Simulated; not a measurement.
Input file for the program: R-PBE0/def2-TZVPPD on C2H2 (SMILES C#C) with ghost functions. Files ending in .json are basis or fitting sets from the Basis Set Exchange.

Input:
```yaml
crystal:
  periodic: [false, false, false]
  atoms:
    - {symbol: C, position_ang: [0.02740433, -0.06384661, -1.16162393]}
    - {symbol: C, position_ang: [-0.01756274, 0.00859907, 0.03286184]}
    - {symbol: H, position_ang: [0.06687761, -0.12775417, -2.22156615]}
    - {symbol: H, position_ang: [-0.05588855, 0.07136604, 1.09553516]}
basis:
  gaussian:
    orbitals: def2-TZVPPD.json
    ghost_atoms:
      - {symbol: C, position_ang: [-0.35763048, 0.50946882, 3.80432734]}
      - {symbol: C, position_ang: [0.34636870, -0.45511777, 3.72008459]}
      - {symbol: H, position_ang: [-0.98218368, 1.36615916, 3.88301038]}
      - {symbol: H, position_ang: [0.97101078, -1.31212242, 3.64506894]}
hamiltonian:
  xc: {name: PBE0}
scf: {lower_state_search: off}
```

Q: Predict the final total energy.

A: -77.2572 hartree.
